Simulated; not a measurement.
C3H4, SMILES `[CH]C=C` (charge 0, multiplicity 3).

Z-matrix (Å, degrees):
```
C
C 1 1.3616
C 1 1.3803 2 125.31
H 2 1.0806 1 136.19 3 -0.19
H 3 1.0823 1 120.85 2 -179.81
H 3 1.0833 5 117.93 1 -180.00
H 1 1.0900 2 117.01 4 179.84
```
Charge 0, spin multiplicity 3.

Frozen-core energies in 6-31g from the program at a geometry from PBE0-D3(BJ)/def2-TZVP; the HF reference has <S^2> = 2.25 and the T1 diagnostic is 0.030.

```json
[
 {"level": "HF", "energy (Ha)": "-115.79334"},
 {"level": "MP2", "energy (Ha)": "-115.99753"},
 {"level": "CCSD", "energy (Ha)": "-116.04141"},
 {"level": "CCSD(T)", "energy (Ha)": "-116.04778"}
]
```

Q: Estimate the energies of CCSDT and CCSDT(Q), and give each level's difference from CCSDT(Q).

A: 
```
level     energy (Ha)  difference from CCSDT(Q) (mHa)
--------  -----------  ------------------------------
MP2        -115.99753                           51.86
CCSD       -116.04141                            7.98
CCSD(T)    -116.04778                            1.61
CCSDT      -116.04892                            0.47
CCSDT(Q)   -116.04939                            0.00
```
